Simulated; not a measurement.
Debugging a rigid scan of one bond length of CH₃AlO, SMILES O=[CH][AlH2] (unnamed code through its Python package).

`ch3alo.py`:
```python
"""Stretching a bond of CH3AlO, the rest held rigid."""

import dft as az
import numpy as np

BASIS_SET = "cc-pVDZ"
XC = "B3LYP"
VDW = "d4"


def main() -> None:
    mol = (
        az.Crystal.molecule()
        .atom("O", (0.44654, -3.28109, 1.88176))
        .atom("C", (-0.24339, -2.00289, -0.01927))
        .atom("Al", (0.09014, 1.7013, -0.08712))
        .atom("H", (-0.83638, -2.94888, -1.66993))
        .atom("H", (-0.61907, 3.25312, -2.55317))
        .atom("H", (1.24172, 3.15769, 2.36061))
    )

    symbols = [site.symbol for site in mol.cartesian_sites]
    start = np.array([site.position_ang for site in mol.cartesian_sites])
    axis = (start[0] - start[1]) / np.linalg.norm(start[0] - start[1])
    moving = [0]
    lengths, energies = [1.114, 1.165, 1.215, 1.266, 1.317, 1.367, 1.418, 1.494], []
    for length in lengths:
        xyz = start.copy()
        xyz[moving] += (length - np.linalg.norm(start[0] - start[1])) * axis
        point = az.Crystal.molecule()
        for symbol, place in zip(symbols, xyz):
            point = point.atom(symbol, place.tolist())
        base = (
            point.calculation()
            .basis(gaussian=BASIS_SET)  # the orbital basis, by name
            .functional(XC, dispersion=VDW)
        )
        rep = base.run(threads=1, pin="off").report
        energies.append(rep["free_energy_ev"])
        print(f"r = {length:6.3f} A  E = {energies[-1]:.5f} eV  <S^2> = {abs(rep['mean_field']['state']['spin_squared']):.3f}")

    # quartic fit about the minimum
    fit = np.polynomial.Polynomial.fit(lengths, np.array(energies) - min(energies), 4).convert()
    roots = [r.real for r in fit.deriv().roots() if abs(r.imag) < 1e-9 and fit.deriv(2)(r.real) > 0]
    r_e = min(roots, key=lambda r: abs(r - lengths[int(np.argmin(energies))]))
    print(f"minimum of the fit at {r_e:.4f} A, force constant {fit.deriv(2)(r_e):.2f} eV/A^2")


if __name__ == "__main__":
    main()
```

```console
$ python ch3alo.py
r =  1.114 A  E = -9719.99852 eV  <S^2> = 0.000
r =  1.165 A  E = -9720.02377 eV  <S^2> = 0.000
r =  1.215 A  E = -9719.80349 eV  <S^2> = 0.000
r =  1.266 A  E = -9719.40857 eV  <S^2> = 0.000
r =  1.317 A  E = -9718.90098 eV  <S^2> = 0.000
r =  1.367 A  E = -9718.33611 eV  <S^2> = 0.000
r =  1.418 A  E = -9717.72274 eV  <S^2> = 0.000
r =  1.494 A  E = -9716.78640 eV  <S^2> = 0.000
minimum of the fit at 1.1430 A, force constant 108.63 eV/A^2
```

No error stopped it. What is wrong with the input all the same?

The fault: lengths in bohr are read as angstrom. The correction:

```diff
--- before
+++ after
@@ -13,8 +13,8 @@
         az.Crystal.molecule()
-        .atom("O", (0.44654, -3.28109, 1.88176))
-        .atom("C", (-0.24339, -2.00289, -0.01927))
-        .atom("Al", (0.09014, 1.7013, -0.08712))
-        .atom("H", (-0.83638, -2.94888, -1.66993))
-        .atom("H", (-0.61907, 3.25312, -2.55317))
-        .atom("H", (1.24172, 3.15769, 2.36061))
+        .atom("O", (0.2363, -1.7363, 0.9958))
+        .atom("C", (-0.1288, -1.0599, -0.0102))
+        .atom("Al", (0.0477, 0.9003, -0.0461))
+        .atom("H", (-0.4426, -1.5605, -0.8837))
+        .atom("H", (-0.3276, 1.7215, -1.3511))
+        .atom("H", (0.6571, 1.671, 1.2492))
     )
```

The mended script runs so:

```console
$ python ch3alo.py
r =  1.114 A  E = -9728.34347 eV  <S^2> = 0.000
r =  1.165 A  E = -9728.79476 eV  <S^2> = 0.000
r =  1.215 A  E = -9728.94917 eV  <S^2> = 0.000
r =  1.266 A  E = -9728.89342 eV  <S^2> = 0.000
r =  1.317 A  E = -9728.68349 eV  <S^2> = 0.000
r =  1.367 A  E = -9728.37274 eV  <S^2> = 0.000
r =  1.418 A  E = -9727.98311 eV  <S^2> = 0.000
r =  1.494 A  E = -9727.32070 eV  <S^2> = 0.000
minimum of the fit at 1.2251 A, force constant 78.27 eV/A^2
```

Notes:
- Total energies depend on the basis set; only differences at equal settings carry meaning.
- The rest of the molecule is held rigid at a force-field or estimated start geometry, and the basis set is modest; single-reference methods fail as a bond breaks.
- b3lyp holds the VWN-RPA fit, as in Gaussian; the form of ORCA and Turbomole is b3lyp5.
- The orbitals are restricted, so S² is zero by construction.
- Toward dissociation an unrestricted state can lie under the restricted one, by tenths of an eV for polar bonds under a functional and by 1 to 2 eV or more for others.
- Finished in 10 s on 1 thread of Arm Neoverse V1, on a shared host, peak memory 0.17 GiB.

(Lines on the test bed's own set-up are left out of the output.)
